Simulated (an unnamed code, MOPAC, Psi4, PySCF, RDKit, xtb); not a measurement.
Complex: C2H4 (SMILES C=C) (first 6 atoms) with C2H2 (SMILES C#C); geometry from B3LYP-D3(BJ)/def2-TZVP, rigid monomers moved along the line of their centres of mass till C2···H9 is 4.97 Å.
(charge 0, multiplicity 1):
```xyz
10

C     -0.3878    -0.5642    -0.4190
C      0.3435     0.5412    -0.4330
H      0.0664    -1.5477    -0.4226
H     -1.4705    -0.5308    -0.4056
H     -0.1107     1.5247    -0.4318
H      1.4262     0.5077    -0.4487
C      0.0539     0.0270     5.5677
C      0.0692     0.0353     6.7650
H      0.0413     0.0183     4.5024
H      0.0818     0.0440     7.8275
```

```tsv
level	interaction energy (kJ/mol)	minus MP2/CBS(aug-cc-pVDZ, aug-cc-pVTZ) + ΔCCSD(T)/aug-cc-pVDZ	cost
MMFF94	-0.6	0.4	-
GFN-FF	-0.3	0.6	-
AM1	-0.2	0.8	-
PM7	-0.6	0.4	-
GFN1-xTB	-0.3	0.6	-
GFN2-xTB	-0.8	0.2	-
HF/STO-3G (no counterpoise)	-0.2	0.8	-
HF/3-21G (no counterpoise)	-0.8	0.2	-
HF/6-31G* (no counterpoise)	-0.8	0.2	-
HF/aug-cc-pVDZ	-0.9	0.1	-
HF/aug-cc-pVTZ	-0.9	0.1	-
PBE-D3(BJ)/def2-TZVPPD	-1.0	-0.1	×1
PBE-D4/def2-TZVPPD	-1.0	0.0	×1
BP86/6-31G* (no counterpoise)	-0.6	0.3	-
r2SCAN/def2-TZVPPD	-0.7	0.2	×1
r2SCAN-D3(BJ)/def2-TZVPPD	-1.0	0.0	×1
r2SCAN-D4/def2-TZVPPD	-0.9	0.0	×1
B3LYP/3-21G (no counterpoise)	-0.6	0.3	-
B3LYP/6-31G*	-0.6	0.4	-
B3LYP/6-31G* (no counterpoise)	-0.6	0.3	-
B3LYP/6-311+G** (no counterpoise)	-0.7	0.2	-
B3LYP/def2-TZVPPD	-0.6	0.4	×1
B3LYP-D3(BJ)/def2-TZVPPD	-0.9	0.0	×1
B3LYP-D4/def2-TZVPPD	-0.9	0.1	×1
PBE0/def2-TZVPPD	-0.8	0.2	×1
PBE0-D3(BJ)/def2-TZVPPD	-1.1	-0.1	×1
PBE0-D4/def2-TZVPPD	-1.0	-0.1	×1
M06-2X/6-31G* (no counterpoise)	-0.8	0.2	-
wB97X-V/def2-TZVPPD	-1.0	0.0	×2
wB97M-V/def2-TZVPPD	-1.0	0.0	×3
MP2/6-31G*	-0.7	0.2	-
MP2/aug-cc-pVDZ	-1.0	0.0	-
MP2/aug-cc-pVTZ	-1.0	-0.1	×1
MP2/CBS(aug-cc-pVDZ, aug-cc-pVTZ)	-1.0	-0.1	-
SCS-MP2/aug-cc-pVDZ	-0.9	0.1	-
SCS-MP2/aug-cc-pVTZ	-0.9	0.0	-
CCSD/aug-cc-pVDZ	-0.9	0.1	-
CCSD(T)/aug-cc-pVDZ	-0.9	0.0	×8
MP2/CBS(aug-cc-pVDZ, aug-cc-pVTZ) + ΔCCSD(T)/aug-cc-pVDZ	-1.0	0.0	×9
SAPT0/jun-cc-pV(D+d)Z	-1.1	-0.1	-
```

 The comparison column counts from a level with limits of its own.

The rows run from -1.1 (SAPT0/jun-cc-pV(D+d)Z) to -0.2 kJ/mol (AM1). In aug-cc-pVDZ the value moves HF -0.9, MP2 -1.0, CCSD -0.9, CCSD(T) -0.9, a shift of 0.0 from HF to CCSD(T). From aug-cc-pVDZ to aug-cc-pVTZ MP2 changes by 0.0. The dispersion term adds -0.2 in r2SCAN-D3(BJ), -0.2 in r2SCAN-D4, -0.3 in B3LYP-D3(BJ). The 5 functionals in def2-TZVPPD without D3 or D4 span 0.4, from wB97M-V to B3LYP.

Interaction energies are E(AB) − E(A) − E(B) at the monomers' geometry in the complex; basis-set methods are counterpoise corrected. Rows marked so take none.

Frozen-core correlation. CBS: X⁻³ extrapolation of the correlation energy, Hartree–Fock from the larger set. Rows in 3-21G, 6-311+G**, 6-31G*, STO-3G carry no dispersion term and start afresh at each structure (6-31G* with six Cartesian d functions). MP2/6-31G* freezes PySCF's default core. The state that AM1, PM7 reach isn't checked; PM7 holds dispersion and hydrogen-bond terms.

Programs: the unnamed code with Gaussian orbitals; MOPAC for AM1, PM7 (differences of heats of formation); Psi4 for SAPT; PySCF for 3-21G rows, 6-311+G** rows, 6-31G* rows, STO-3G rows, the dispersion terms; RDKit for the force fields; xtb for the GFN methods. Values without a source in brackets are computed.

Costs are rough ratios of core time to PBE/def2-TZVPPD (about 5 s over the structures, on one shared machine); a dash marks a level with no comparable run of its own.
